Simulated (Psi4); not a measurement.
# SClO2F (sulfuryl chloride fluoride) at HF/3-21G

What is the vertical singlet–triplet gap of SClO2F (sulfuryl chloride fluoride) at HF/3-21G? 

The results are computed with Psi4 1.11.

2 further runs of the same task are left out: 2 set aside as unsound or not needed.

### 1 Starting point

The species is SClO2F (5 atoms), meant as a singlet with charge 0. As SMILES, `O=S(=O)(F)Cl`. The shape is that of a PBE0-D4/def2-TZVP optimisation.

Bond lengths: O1–S2 1.410 Å, S2–O3 1.410 Å, S2–F4 1.551 Å, S2–Cl5 1.994 Å. Angles: O1–S2–O3 123.8°, O1–S2–F4 107.1°, O1–S2–Cl5 108.9°, O3–S2–F4 107.1°, O3–S2–Cl5 108.9°, F4–S2–Cl5 97.8°.

### 2 Energy and forces at HF/3-21G

File job.json:

```json
{
  "schema_name": "qcschema_input",
  "schema_version": 1,
  "molecule": {
    "schema_name": "qcschema_molecule",
    "schema_version": 2,
    "symbols": ["O", "S", "O", "F", "Cl"],
    "geometry": [-0.23345677, -0.30743954, 2.84027726, 0.18936945, -0.27427485, 0.21006196, 2.18830285, -1.56646957, -0.98673939, -2.29543143, -1.15038968, -1.07410143, 0.15119699, 3.29859254, -0.98949839],
    "molecular_charge": 0,
    "molecular_multiplicity": 1,
    "fix_symmetry": "c1",
    "fix_com": true,
    "fix_orientation": true
  },
  "driver": "gradient",
  "model": {
    "method": "hf",
    "basis": "3-21G"
  },
  "keywords": {
    "puream": true,
    "e_convergence": 1e-09,
    "d_convergence": 1e-08,
    "scf_type": "pk"
  }
}
```

Launch:

```
$ psi4 --qcschema job.json -n 1 --memory 2200MB
```

stdout:

```text
[...]
  Running in c1 symmetry.
[...]
  Nuclear repulsion =  344.673644086620698
[...]
  Multiplicity = 1
[...]
  Nalpha       = 29
  Nbeta        = 29
[...]
    Number of basis functions: 53
[...]
   @RHF iter   1: -1100.03598828970280    8.64387e-01   1.35659e-02 ADIIS/DIIS
[...]
   @RHF iter  13: -1100.30866198453054    1.36424e-12   6.47971e-09 DIIS
[...]
    Orbital Energies [Eh]
    ---------------------
    Doubly Occupied:
       1A   -104.187786     2A    -91.731613     3A    -26.286144
       4A    -20.539662     5A    -20.539501     6A    -10.589827
       7A     -9.321760     8A     -8.053463     9A     -8.047154
      10A     -8.047066    11A     -6.998158    12A     -6.994849
      13A     -6.993066    14A     -1.768896    15A     -1.586759
      16A     -1.482457    17A     -1.239329    18A     -0.960990
      19A     -0.841729    20A     -0.800237    21A     -0.794221
      22A     -0.715833    23A     -0.681373    24A     -0.601375
      25A     -0.583117    26A     -0.554837    27A     -0.550395
      28A     -0.530650    29A     -0.529891
[...]
  @RHF Final Energy: -1100.30866198453054
   => Energetics <=
    Nuclear Repulsion Energy =            344.6736440866206976
    One-Electron Energy =               -2204.8603352466202523
    Two-Electron Energy =                 759.8780291754690097
    Total Energy =                      -1100.3086619845305449
[...]
 Multipole Moments:
 ------------------------------------------------------------------------------------
     Multipole            Electronic (a.u.)      Nuclear  (a.u.)        Total (a.u.)
 ------------------------------------------------------------------------------------
 L = 1.  Multiply by 2.5417464519 to convert [e a0] to [Debye]
 Dipole X            :         -0.8258317            0.5801458           -0.2456859
 Dipole Y            :        -25.9186904           26.3428956            0.4242052
 Dipole Z            :          8.0040427           -8.2990912           -0.2950485
 Magnitude           :                                                    0.5721584
[...]
  -Total Gradient:
     Atom            X                  Y                   Z
    ------   -----------------  -----------------  -----------------
       1        0.028665178275     0.003989198117    -0.179598189324
       2        0.047457575891    -0.028687338647     0.039451757084
       3       -0.136125588939     0.089662319176     0.080803412681
       4        0.057935173092     0.019799673221     0.030148351528
       5        0.002067661679    -0.084763851864     0.029194668034
[...]
```

The result, in JSON:

```text
{
 "driver": "gradient",
 "model": {
  "method": "hf",
  "basis": "3-21G"
 },
 "success": true,
 "return_result": [0.028665178275108824, 0.003989198117154341, -0.17959818932436944, 0.04745757589125555, -0.028687338647149535, 0.03945175708390219, -0.13612558893891102, 0.08966231917610534, 0.08080341268085403, 0.057935173092052816, 0.019799673220794317, 0.0301483515277656, 0.0020676616793124806, -0.08476385186351211, 0.029194668034247903],
 "properties": {
  "calcinfo_nbasis": 53,
  "calcinfo_nmo": 53,
  "calcinfo_nalpha": 29,
  "calcinfo_nbeta": 29,
  "calcinfo_natom": 5,
  "nuclear_repulsion_energy": 344.6736440866207,
  "return_energy": -1100.3086619845305,
  "return_gradient": [0.028665178275108824, 0.003989198117154341, -0.17959818932436944, 0.04745757589125555, -0.028687338647149535, 0.03945175708390219, -0.13612558893891102, 0.08966231917610534, 0.08080341268085403, 0.057935173092052816, 0.019799673220794317, 0.0301483515277656, 0.0020676616793124806, -0.08476385186351211, 0.029194668034247903],
  "scf_one_electron_energy": -2204.8603352466203,
  "scf_two_electron_energy": 759.878029175469,
  "scf_dipole_moment": [-0.24568590222598796, 0.42420519272868873, -0.29504845232557386],
  "scf_total_energy": -1100.3086619845305,
  "scf_total_gradient": [0.028665178275108824, 0.003989198117154341, -0.17959818932436944, 0.04745757589125555, -0.028687338647149535, 0.03945175708390219, -0.13612558893891102, 0.08966231917610534, 0.08080341268085403, 0.057935173092052816, 0.019799673220794317, 0.0301483515277656, 0.0020676616793124806, -0.08476385186351211, 0.029194668034247903],
  "scf_iterations": 13
 }
}
```

Run time: 6.3 s. Hardware: 1 thread of Intel Xeon at 2.50GHz (Skylake/Cascade Lake), shared host; peak memory 0.19 GiB.

### 3 The triplet: a single-point energy at UHF/3-21G

File calc.py:

```python
import psi4

psi4.set_memory(2200000000)
psi4.set_num_threads(1)
psi4.core.set_output_file('psi4.out', False)

molecule = psi4.geometry("""
0 3
O     -0.23345677    -0.30743954     2.84027726
S      0.18936945    -0.27427485     0.21006196
O      2.18830285    -1.56646957    -0.98673939
F     -2.29543143    -1.15038968    -1.07410143
Cl     0.15119699     3.29859254    -0.98949839
units bohr
symmetry c1
""")

psi4.set_options({
    'reference': 'uhf',
    'puream': True,
    'e_convergence': 1e-09,
    'd_convergence': 1e-08,
    'scf_type': 'pk',
    'maxiter': 100,
})

result, w = psi4.energy("scf/3-21G", molecule=molecule, return_wfn=True)
psi4.oeprop(w, "MULLIKEN_CHARGES", "MAYER_INDICES", "QUADRUPOLE")
print(f'total energy {result:.8f} hartree = {result * 27.211386:.5f} eV')
for k, v in sorted(psi4.core.scalar_variables().items()):
    print(f'{k:45s} {v:18.10f}')
```

Launch:

```
$ python calc.py
```

psi4.out, cut to the lines that bear on the results:

```text
[...]
  Running in c1 symmetry.
[...]
  Nuclear repulsion =  344.673644086620698
[...]
  Multiplicity = 3
[...]
  Nalpha       = 30
  Nbeta        = 28
[...]
    Number of basis functions: 53
[...]
   @UHF iter   1: -1099.90749092253873    9.92885e-01   1.16240e-02 DIIS/ADIIS
[...]
   @UHF iter  26: -1100.11460419789478    3.11502e-11   8.75104e-09 DIIS
[...]
   @S^2 Observed:                2.015887100E+00
[...]
  @UHF Final Energy: -1100.11460419789478
   => Energetics <=
    Nuclear Repulsion Energy =            344.6736440866206976
    One-Electron Energy =               -2206.4497260721113889
    Two-Electron Energy =                 761.6614777875959135
    Total Energy =                      -1100.1146041978947778
  UHF NO Occupations:
  HONO-2 :   28  A 1.9954096
  HONO-1 :   29  A 1.0000000
[...]
 Multipole Moments:
 ------------------------------------------------------------------------------------
     Multipole            Electronic (a.u.)      Nuclear  (a.u.)        Total (a.u.)
 ------------------------------------------------------------------------------------
 L = 1.  Multiply by 2.5417464519 to convert [e a0] to [Debye]
 Dipole X            :         -1.2901418            1.0720731           -0.2180687
 Dipole Y            :          1.9579200           -0.5844246            1.3734954
 Dipole Z            :         -1.4605585            0.8706793           -0.5898792
 Magnitude           :                                                    1.5106294
 L = 2.  Multiply by 1.3450342976 to convert [e a0^2] to [Debye ang]
 Quadrupole XX       :       -120.0625540           87.1428354          -32.9197186
 Quadrupole XY       :         -3.0224585            4.2898851            1.2674266
[...]
  Mulliken Charges: (a.u.)
   Center  Symbol    Alpha    Beta     Spin     Total
       1     O     4.46195  4.28342  0.17854 -0.74537
       2     S     7.34062  6.92074  0.41988  1.73865
       3     O     4.46196  4.28341  0.17855 -0.74536
       4     F     4.75475  4.70132  0.05343 -0.45607
       5    CL     8.98073  7.81112  1.16960  0.20815
   Total alpha = 30.00000, Total beta = 28.00000, Total charge =  0.00000
  Mayer Bond Indices:
  Total Bond Index:
[...]
```

On the terminal:

```text
total energy -1100.11460420 hartree = -29935.64314 eV
CURRENT ENERGY                                  -1100.1146041979
CURRENT REFERENCE ENERGY                        -1100.1146041979
DD SOLVATION ENERGY                                 0.0000000000
HF KINETIC ENERGY                                1101.4829304168
HF POTENTIAL ENERGY                             -2201.5975346147
HF TOTAL ENERGY                                 -1100.1146041979
HF VIRIAL RATIO                                     1.9987577418
NUCLEAR REPULSION ENERGY                          344.6736440866
ONE-ELECTRON ENERGY                             -2206.4497260721
PCM POLARIZATION ENERGY                             0.0000000000
PE ENERGY                                           0.0000000000
SCF ITERATION ENERGY                            -1100.1146041979
SCF ITERATIONS                                     26.0000000000
SCF TOTAL ENERGY                                -1100.1146041979
TWO-ELECTRON ENERGY                               761.6614777876
```

Run time: 5.7 s. Hardware: 1 thread of Intel Xeon at 2.50GHz (Skylake/Cascade Lake), shared host; peak memory 0.19 GiB.

### 4 What came out

Level: HF/3-21G.

| quantity | value |
| --- | --- |
| singlet: total energy | -1100.30866 Eh |
| singlet: dipole moment | 1.45 D |
| singlet: HOMO energy | -14.42 eV |
| singlet: LUMO energy | 0.79 eV |
| singlet: HOMO–LUMO gap | 15.21 eV |
| singlet: largest force on an atom | 9.355 eV/Å |
| triplet: total energy | -1100.11460 Eh |
| triplet: dipole moment | 3.84 D |
| triplet: HOMO energy (highest over α and β) | -8.80 eV |
| triplet: LUMO energy (lowest over α and β) | -4.17 eV |
| triplet: ⟨S²⟩ | 2.016 |
| vertical energy of the triplet above the singlet | 5.281 eV |

In words: At this shape the triplet lies 5.28 eV (509 kJ/mol) above the singlet. Mulliken charges (triplet) run from -0.75 on O1 to +1.74 on S2.
